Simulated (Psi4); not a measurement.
**PH2F (phosphinous fluoride(8ci,9ci)) at BP86/def2-SV(P) (sweep point 1)**

What is the vertical singlet–triplet gap of PH2F (phosphinous fluoride(8ci,9ci)) at BP86/def2-SV(P) (sweep point 1)? Input form: a Python script.

The calculation is run with Psi4 1.11.

## Step 1: The system as given

PH2F has 4 atoms, charge 0, and is taken as a singlet. As SMILES, `FP`. Geometry: relaxed at GFN2-xTB.

Bond lengths: F1–P2 1.632 Å, P2–H3 1.406 Å, P2–H4 1.406 Å. Angles: F1–P2–H3 93.5°, F1–P2–H4 93.5°, H3–P2–H4 91.6°.

## Step 2: The energy at BP86/def2-SV(P) (sweep point 1)

Contents of job.py:

```python
import psi4

psi4.set_memory('1600 MB')
psi4.set_num_threads(1)
psi4.set_output_file('run.log', False)

molecule = psi4.geometry("""
0 1
F      2.19310276     1.26394332    -0.42076642
P     -0.13611697    -0.69746012    -0.90644493
H     -1.99160126     1.08519412    -0.24483292
H     -0.06538452    -1.65167732     1.57206316
units bohr
symmetry c1
""")

psi4.set_options({
    'basis': 'def2-SV(P)',
    'reference': 'rks',
    'puream': True,
    'scf_type': 'pk',
    'dft_radial_points': 99,
    'dft_spherical_points': 590,
})

E, wfn = psi4.energy("bp86", return_wfn=True)
print(f'total energy {E:.8f} hartree = {E * 27.211386:.5f} eV')
for k, v in sorted(psi4.core.scalar_variables().items()):
    print(f'{k:45s} {v:18.10f}')
```

On the command line:

```sh
python job.py
```

run.log:

```text
[...]
  Running in c1 symmetry.
[...]
  Nuclear repulsion =   59.629017546950799
[...]
  Multiplicity = 1
[...]
  Nalpha       = 13
  Nbeta        = 13
[...]
    Number of basis functions: 36
[...]
   @RKS iter   1:  -442.18479293649864   -1.60115e-01   9.47188e-03 ADIIS/DIIS
[...]
   @RKS iter   8:  -442.23133388193526   -1.41169e-08   4.29695e-07 DIIS
[...]
    Orbital Energies [Eh]
    ---------------------
    Doubly Occupied:
       1A    -76.389730     2A    -24.268597     3A     -6.360649
       4A     -4.585837     5A     -4.580399     6A     -4.575890
       7A     -1.060285     8A     -0.589689     9A     -0.420528
      10A     -0.403632    11A     -0.366022    12A     -0.306980
      13A     -0.241744
[...]
  @RKS Final Energy:  -442.23133388193526
   => Energetics <=
    Nuclear Repulsion Energy =             59.6290175469507986
    One-Electron Energy =                -730.8734407019454693
    Two-Electron Energy =                 263.5072557877045938
    DFT Exchange-Correlation Energy =     -34.4941665146451584
    Empirical Dispersion Energy =           0.0000000000000000
    VV10 Nonlocal Energy =                  0.0000000000000000
    Total Energy =                       -442.2313338819352566
[...]
 Multipole Moments:
 ------------------------------------------------------------------------------------
     Multipole            Electronic (a.u.)      Nuclear  (a.u.)        Total (a.u.)
 ------------------------------------------------------------------------------------
 L = 1.  Multiply by 2.5417464519 to convert [e a0] to [Debye]
 Dipole X            :          1.5379307           -2.0531182           -0.5151875
 Dipole Y            :          0.3180286           -0.5726232           -0.2545945
 Dipole Z            :         -1.1513185            1.3138706            0.1625521
 Magnitude           :                                                    0.5972100
[...]
```

On the terminal:

```text
total energy -442.23133388 hartree = -12033.72753 eV
CURRENT ENERGY                                   -442.2313338819
CURRENT REFERENCE ENERGY                         -442.2313338819
DD SOLVATION ENERGY                                 0.0000000000
DFT FUNCTIONAL TOTAL ENERGY                      -442.2313338819
DFT TOTAL ENERGY                                 -442.2313338819
DFT VV10 ENERGY                                     0.0000000000
DFT XC ENERGY                                     -34.4941665146
GRID ELECTRONS ALPHA                               12.9999999457
GRID ELECTRONS BETA                                12.9999999457
GRID ELECTRONS TOTAL                               25.9999998915
NUCLEAR REPULSION ENERGY                           59.6290175470
ONE-ELECTRON ENERGY                              -730.8734407019
PCM POLARIZATION ENERGY                             0.0000000000
PE ENERGY                                           0.0000000000
SCF ITERATION ENERGY                             -442.2313338819
SCF ITERATIONS                                      8.0000000000
SCF TOTAL ENERGY                                 -442.2313338819
TWO-ELECTRON ENERGY                               263.5072557877
XC GRID RADIAL POINTS                              99.0000000000
XC GRID SPHERICAL POINTS                          590.0000000000
XC GRID TOTAL POINTS                           223492.0000000000
```

It took 4.2 s on 1 thread of AMD EPYC 7B13 (Zen 3), shared host; peak memory 0.43 GiB.

## Step 3: The triplet, same level

Contents of calc.py:

```python
import psi4

psi4.set_memory(1600000000)
psi4.set_num_threads(1)
psi4.core.set_output_file('output.dat', False)

mol = psi4.geometry("""
0 3
F      2.19310276     1.26394332    -0.42076642
P     -0.13611697    -0.69746012    -0.90644493
H     -1.99160126     1.08519412    -0.24483292
H     -0.06538452    -1.65167732     1.57206316
units bohr
symmetry c1
""")

psi4.set_options({
    'basis': 'def2-SV(P)',
    'reference': 'uks',
    'puream': True,
    'scf_type': 'pk',
    'dft_radial_points': 99,
    'dft_spherical_points': 590,
    'maxiter': 150,
})

energy_value = psi4.energy('bp86')
print(f'bp86 energy: {energy_value:.10f} Eh')
```

On the command line:

```sh
python calc.py
```

output.dat:

```text
[...]
  Running in c1 symmetry.
[...]
  Nuclear repulsion =   59.629017546950799
[...]
  Multiplicity = 3
[...]
  Nalpha       = 14
  Nbeta        = 12
[...]
    Number of basis functions: 36
[...]
   @UKS iter   1:  -442.01246839577675    1.22094e-02   9.91675e-03 DIIS/ADIIS
[...]
   @UKS iter   9:  -442.06604569855574   -1.28667e-08   4.69059e-07 DIIS
[...]
   @S^2 Observed:                2.001996625E+00
[...]
    Orbital Energies [Eh]
    ---------------------
    Alpha Occupied:
       1A    -76.415668     2A    -24.278482     3A     -6.380984
       4A     -4.605885     5A     -4.600794     6A     -4.600785
       7A     -1.071684     8A     -0.608352     9A     -0.436344
      10A     -0.414182    11A     -0.392711    12A     -0.316741
      13A     -0.289040    14A     -0.082444
    Alpha Virtual:
      15A     -0.023004    16A      0.046845    17A      0.268020
      18A      0.278480    19A      0.403777    20A      0.433920
      21A      0.455619    22A      0.467997    23A      0.471144
      24A      0.571452    25A      0.596104    26A      0.811081
[...]
  @UKS Final Energy:  -442.06604569855574
   => Energetics <=
    Nuclear Repulsion Energy =             59.6290175469507986
    One-Electron Energy =                -730.4220338246298070
    Two-Electron Energy =                 263.2039801452732490
    DFT Exchange-Correlation Energy =     -34.4770095661499312
    Empirical Dispersion Energy =           0.0000000000000000
    VV10 Nonlocal Energy =                  0.0000000000000000
    Total Energy =                       -442.0660456985557403
[...]
 Multipole Moments:
 ------------------------------------------------------------------------------------
     Multipole            Electronic (a.u.)      Nuclear  (a.u.)        Total (a.u.)
 ------------------------------------------------------------------------------------
 L = 1.  Multiply by 2.5417464519 to convert [e a0] to [Debye]
 Dipole X            :          1.6548005           -2.0531182           -0.3983177
 Dipole Y            :          0.3195785           -0.5726232           -0.2530446
 Dipole Z            :         -1.2728820            1.3138706            0.0409886
 Magnitude           :                                                    0.4736756
[...]
```

The script printed:

```text
bp86 energy: -442.0660456986 Eh
```

Wall time 6 s (1 thread of AMD EPYC 7B13 (Zen 3), shared host); peak memory 0.42 GiB.

## Step 4: Summary of results

Level: BP86/def2-SV(P) (sweep point 1).

| quantity | value |
| --- | --- |
| singlet: total energy | -442.23133 Eh |
| singlet: dipole moment | 1.52 D |
| singlet: HOMO energy | -6.58 eV |
| singlet: LUMO energy | -1.43 eV |
| singlet: HOMO–LUMO gap | 5.15 eV |
| triplet: total energy | -442.06605 Eh |
| triplet: dipole moment | 1.20 D |
| triplet: HOMO energy (highest over α and β) | -2.24 eV |
| triplet: ⟨S²⟩ | 2.002 |
| vertical energy of the triplet above the singlet | 4.498 eV |

What this shows: At this shape the triplet lies 4.50 eV (434 kJ/mol) above the singlet.
